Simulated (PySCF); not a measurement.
Several orderings of computed values.

Each SMILES stands for a single optimised conformer of the isolated species, non-relativistic unless stated. Electronic properties by PySCF.

The conformers computed, where there is a choice (atom-mapped SMILES and torsion angles):
- `[NH2:1][C:2](=[O:3])/[CH:4]=[CH:5]/[Cl:6]`: N1–C2–C4–C5 180°, H–N1–C2–O3 0°, H–N1–C2–O3 180°
- `[CH3:1][CH2:2][NH:3][SiH2:4][GeH3:5]`: C1–C2–N3–Si4 83°, C2–N3–Si4–Ge5 49°
- `[CH3:1][N:2]([CH3:3])[SiH2:4][GeH3:5]`: C1–N2–Si4–Ge5 158°
- `[CH2:1]=[CH:2][C:3](=[CH2:4])[O:5][SiH2:6][CH2:7][SiH3:8]`: C1–C2–C3–C4 -179°, C2–C3–O5–Si6 -152°, C3–O5–Si6–C7 67°, O5–Si6–C7–Si8 -57°
- `[CH3:1][O:2][CH2:3][O:4][CH2:5][F:6]`: C1–O2–C3–O4 70°, O2–C3–O4–C5 72°, C3–O4–C5–F6 75°
- `[F:1][BH2-:2][n+:3]1[cH:4][cH:5][cH:6][cH:7][cH:8]1`: F1–B2–N3–C4 4°

The conformers of `FC(F)[C@H]1C[SiH2]CCO1`, `FC(F)C[Si@@H]1CCCO1` and `C[C@@H]1C[SiH2][C@@H](F)[C@@H](F)O1` aren't listed.

(1) Rank by static isotropic polarisability, lowest first (PBE0/def2-SVPD at PBE0-D3(BJ)/def2-SVP geometries).
A. `CCN[SiH2][GeH3]`
B. `FC(F)[C@H]1C[SiH2]CCO1`
C. `FC(F)C[Si@@H]1CCCO1`
D. `NC(=O)/C=C/Cl`

(2) By how much do the two ends of that ranking differ?

(3) Rank by lowest singlet excitation, highest first (TDDFT PBE0/def2-SVPD at PBE0-D3(BJ)/def2-SVP geometries).
A. `FC(F)C[Si@@H]1CCCO1`
B. `CN(C)[SiH2][GeH3]`
C. `FC(F)[C@H]1C[SiH2]CCO1`
D. `NC(=O)/C=C/Cl`

(4) By how much do the two ends of that ranking differ?

(5) Rank by smallest rotational constant, highest first (PBE0-D3(BJ)/def2-SVP).
A. `NC(=O)/C=C/Cl` (C3H4ClNO)
B. `C=CC(=C)O[SiH2]C[SiH3]` (C5H12OSi2)
C. `Cl` (HCl)
D. `CCN[SiH2][GeH3]` (C2H11GeNSi)
E. `O(COC)CF` (C3H7FO2)
F. `c1c[n+]([BH2-]F)ccc1` (C5H7BFN)

(6) By how much do the two ends of that ranking differ?

(7) Rank by HOMO energy, highest first (PBE0/def2-SVPD at PBE0-D3(BJ)/def2-SVP geometries).
A. `FC(F)C[Si@@H]1CCCO1`
B. `CN(C)[SiH2][GeH3]`
C. `FC(F)[C@H]1C[SiH2]CCO1`
D. `CCN[SiH2][GeH3]`

(8) By how much do the two ends of that ranking differ?

(9) Rank by lowest triplet excitation (Tamm–Dancoff), highest first (TDA PBE0/def2-SVPD at PBE0-D3(BJ)/def2-SVP geometries).
A. `FC(F)[C@H]1C[SiH2]CCO1`
B. `FC(F)C[Si@@H]1CCCO1`
C. `C[C@@H]1C[SiH2][C@@H](F)[C@@H](F)O1`
D. `NC(=O)/C=C/Cl`

(10) By how much do the two ends of that ranking differ?

(11) Rank by HOMO–LUMO gap, lowest first (PBE0/def2-SVPD at PBE0-D3(BJ)/def2-SVP geometries).
A. `NC(=O)/C=C/Cl`
B. `C[C@@H]1C[SiH2][C@@H](F)[C@@H](F)O1`
C. `CN(C)[SiH2][GeH3]`
D. `CCN[SiH2][GeH3]`
E. `FC(F)C[Si@@H]1CCCO1`

Answers

(1) D (65.8 au), C (87.0 au), B (89.8 au), A (96.8 au).

(2) By 31.0 au, between `CCN[SiH2][GeH3]` and `NC(=O)/C=C/Cl`.

(3) C (7.25 eV), A (7.08 eV), B (5.20 eV), D (4.58 eV).

(4) By 2.67 eV, between `FC(F)[C@H]1C[SiH2]CCO1` and `NC(=O)/C=C/Cl`.

(5) C (312.319 GHz), E (1.789 GHz), F (1.154 GHz), A (1.088 GHz), D (0.929 GHz), B (0.788 GHz).

(6) By 311.531 GHz, between `Cl` (HCl) and `C=CC(=C)O[SiH2]C[SiH3]`.

(7) B (-6.39 eV), D (-6.76 eV), A (-7.77 eV), C (-7.89 eV).

(8) By 1.50 eV, between `CN(C)[SiH2][GeH3]` and `FC(F)[C@H]1C[SiH2]CCO1`.

(9) A (7.08 eV), B (6.79 eV), C (6.67 eV), D (3.62 eV).

(10) By 3.46 eV, between `FC(F)[C@H]1C[SiH2]CCO1` and `NC(=O)/C=C/Cl`.

(11) A (6.30 eV), C (6.50 eV), D (6.83 eV), B (8.16 eV), E (8.31 eV).

Wall times: PBE0-D3(BJ)/def2-SVP geometry optimisation (6 runs, 2 to 20 atoms), 0.71 s to 4.1 min each; TDDFT PBE0/def2-SVPD (6 runs, 10 to 19 atoms), 35 s to 16 min each. They ran on one thread of various AMD EPYC, Arm Neoverse and Intel Xeon processors (where recorded). Each time covers all that its run computed. Some hosts were shared, so the times are rough.
